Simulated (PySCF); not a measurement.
Relatives of N-isopropylmethylamine: proton affinities (298 K, kJ/mol) at the best site tried

Level of theory: ωB97X-D3(BJ)/def2-TZVP single points in PySCF, grid level 2; every species was optimised with PBE0-D3(BJ)/def2-SVP. Enthalpies at 298.15 K use unscaled PBE0-D3(BJ)/def2-SVP harmonic frequencies.

Starting point: N-isopropylmethylamine, `CNC(C)C` (C4H11N), 961 (`C[NH2+]C(C)C`).

```jsonl
{"molecule": "2-propanethiol, CC(C)S (C3H8S)", "value": "818", "change": "-142", "site or products": "CC(C)[SH2+]"}
{"molecule": "ethyl isopropyl ether, CCOC(C)C (C5H12O)", "value": "850", "change": "-111", "site or products": "CC[OH+]C(C)C"}
{"molecule": "CC(=O)C(C)C (C5H10O)", "value": "851", "change": "-110", "site or products": "CC(=[OH+])C(C)C"}
```

Gas phase, one low conformer a species, no spin-orbit coupling; the best conformer of a species may have been missed, which can turn small differences round.

Problem. How does the value change on going from the starting point to `CC(C)N` (C3H9N)?

Solution. It falls by 26 to 935 (`CC(C)[NH3+]`).

Differences come from unrounded values, so a last digit can differ from that of the printed terms.

Cost: 5 timed runs behind this (inputs of 12 to 18 atoms) took 3.3 to 16 min of wall time each (median 15 min), on one thread of various AMD EPYC, Arm Neoverse and Intel Xeon processors. The hosts were shared with other jobs, which can slow a run.
